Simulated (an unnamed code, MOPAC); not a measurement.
One group Y is varied and pulled off as a radical: football cage [(HSn)11(YSn)O14(OH)6]2+, six-coordinate site. Isolated molecules, 0 K electronic values unless said otherwise. Each species was relaxed from one start; no search for lower structures was made at this level. In the def2 sets, heavy atoms carry core potentials. Strings in code marks are SMILES.

Quantity: electronic energy of homolysis of the metal–ligand bond (relaxed doublet parts, no counterpoise, zero-point or spin–orbit term), in kcal/mol. Semi-empirical values (MOPAC) are differences of heats of formation. In def2-SVP and cc-pVDZ the basis set superposition error makes bonds too strong.

Level 1: PBE-D3(BJ)/def2-SVP (unnamed code)
Level 2: PBE0-D3(BJ)/def2-SVP // PBE-D3(BJ)/def2-SVP (unnamed code)
Level 3: AM1 // PBE-D3(BJ)/def2-SVP (MOPAC)
Level 4: PM7 // PBE-D3(BJ)/def2-SVP (MOPAC)

```json
[
 {"species": "cyclopentyl: football cage [(HSn)11(cyclopentylSn)O14(OH)6]2+, six-coordinate site", "level 1": "65.2", "level 2": "67.6", "level 3": "20.5", "level 4": "17.5"},
 {"species": "methyl: football cage [(HSn)11(methylSn)O14(OH)6]2+, six-coordinate site", "level 1": "71.0", "level 2": "73.7", "level 3": "47.6", "level 4": "38.1"},
 {"species": "but-3-enyl: football cage [(HSn)11(but-3-enylSn)O14(OH)6]2+, six-coordinate site", "level 1": "68.8", "level 2": "70.7", "level 3": "33.3", "level 4": "28.0"},
 {"species": "2,2,2-trifluoroethyl: football cage [(HSn)11(2,2,2-trifluoroethylSn)O14(OH)6]2+, six-coordinate site", "level 1": "70.6", "level 2": "73.7", "level 3": "28.6", "level 4": "40.1"},
 {"species": "ethyl: football cage [(HSn)11(ethylSn)O14(OH)6]2+, six-coordinate site", "level 1": "67.7", "level 2": "70.3", "level 3": "36.0", "level 4": "27.6"}
]
```
